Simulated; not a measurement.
A geometry optimisation was started from the structure below. [C2H]+ (intended: bonds C1–C2, C2–H3), bond C1-C2 stretched by 0.9 A.

```xyz
3

C      1.7504     0.1140     0.0360
C     -0.3190    -0.0065    -0.0054
H     -1.4313    -0.1074    -0.0306
```
Charge +1, spin multiplicity 1. The ground state of [C2H]+ is a linear triplet, which was not run here; the geometry and the minimum below belong to the closed-shell singlet.

Calculation: PBE/def2-TZVP, restricted.

After 12 energy evaluations the energy has fallen by 76.1 kcal/mol and the intended bonds are there. Against the start: Newly counted as bonds: C1–C2 (2.07 → 1.32 Å). The end point (Cs): minimum.

Final geometry:
```xyz
3

C      1.1772    -0.0465     0.0142
C     -0.1009     0.2848     0.0217
H     -1.0762    -0.2383    -0.0359
```

Bonds are judged by distance (1.2 times the sum of covalent radii, 1.32 for bridging hydrogen, 1.5 where pieces are held stiffly; atoms across a flat four-ring of two O, N, S or halogen bridges, and doubly bridged s-block atoms, are not joined).
